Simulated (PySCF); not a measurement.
Species: 1,3,5-hexatriyne, C6H2.
SMILES with atom numbers: `[CH:1]#[C:2][C:3]#[C:4][C:5]#[CH:6]` (hydrogens: H7 on C1; H8 on C6)

The same species was optimised twice, with GFN2-xTB and with PBE0-D3(BJ)/def2-SVP (PySCF), and the same property calculations (PySCF, gas phase) were run on both structures.

```
  coordinate  GFN2-xTB  PBE0-D3(BJ)/def2-SVP  change
   C4–C5 (Å)     1.350                 1.364  +0.014
   C2–C3 (Å)     1.351                 1.364  +0.013
   C5≡C6 (Å)     1.207                 1.218  +0.011
   C1≡C2 (Å)     1.207                 1.218  +0.011
   C3≡C4 (Å)     1.216                 1.226  +0.010
C2–C3–C4 (°)     179.9                 180.0    +0.1
C3–C4–C5 (°)     179.9                 180.0    +0.1
C4–C5–C6 (°)     180.0                 180.0     0.0
C1–C2–C3 (°)     180.0                 180.0     0.0
```

Rotational constants: B = 1340 MHz (linear) (GFN2-xTB) against B = 1314 MHz (linear) (PBE0-D3(BJ)/def2-SVP). Point groups within 0.08 Å: D∞h and D∞h.

On the GFN2-xTB structure: isotropic polarisability (au) 84.0 [PBE0/def2-SVPD]; HOMO (eV) -7.30 [PBE0/def2-SVPD]; LUMO (eV) -1.78 [PBE0/def2-SVPD]; HOMO (eV) -7.34 [PBE0/pcSseg-1]; LUMO (eV) -1.79 [PBE0/pcSseg-1]; GIAO shielding of C1/C6 (mean) (ppm) 116.1 [PBE0/pcSseg-1]; GIAO shielding of C2/C5 (mean) (ppm) 111.9 [PBE0/pcSseg-1]; GIAO shielding of C3/C4 (mean) (ppm) 120.8 [PBE0/pcSseg-1].

What do these properties become on the PBE0-D3(BJ)/def2-SVP structure?

```
                                    property           level  on GFN2-xTB  on PBE0-D3(BJ)/def2-SVP  change
               isotropic polarisability (au)  PBE0/def2-SVPD         84.0                     85.9    +1.9
                                   HOMO (eV)  PBE0/def2-SVPD        -7.30                    -7.29   +0.01
                                   LUMO (eV)  PBE0/def2-SVPD        -1.78                    -1.83   -0.05
energy, GFN2-xTB geometry as zero (kcal/mol)  PBE0/def2-SVPD          0.0                     -1.2    -1.2
                                   HOMO (eV)   PBE0/pcSseg-1        -7.34                    -7.33   +0.01
                                   LUMO (eV)   PBE0/pcSseg-1        -1.79                    -1.84   -0.05
energy, GFN2-xTB geometry as zero (kcal/mol)   PBE0/pcSseg-1          0.0                      0.0     0.0
        GIAO shielding of C1/C6 (mean) (ppm)   PBE0/pcSseg-1        116.1                    114.8    -1.3
        GIAO shielding of C2/C5 (mean) (ppm)   PBE0/pcSseg-1        111.9                    111.0    -0.9
        GIAO shielding of C3/C4 (mean) (ppm)   PBE0/pcSseg-1        120.8                    120.1    -0.7
```

The heavy atoms differ by 0.020 Å rms after alignment. Among bonds between heavy atoms C2–C3 and C4–C5 change most and about equally (+0.013 to +0.014 Å). Changes are differences of the printed values. Neither structure is proved a minimum here.

Wall times with 8 atoms in the input: PBE0/pcSseg-1 NMR shielding (2 runs), 6.4 to 6.7 s each; PBE0-D3(BJ)/def2-SVP geometry optimisation, 16 s; TDDFT PBE0/def2-SVPD (2 runs), 9.2 to 28 s each. They ran on one thread (processor not recorded). The times give a sense of scale, and aren't a controlled comparison.
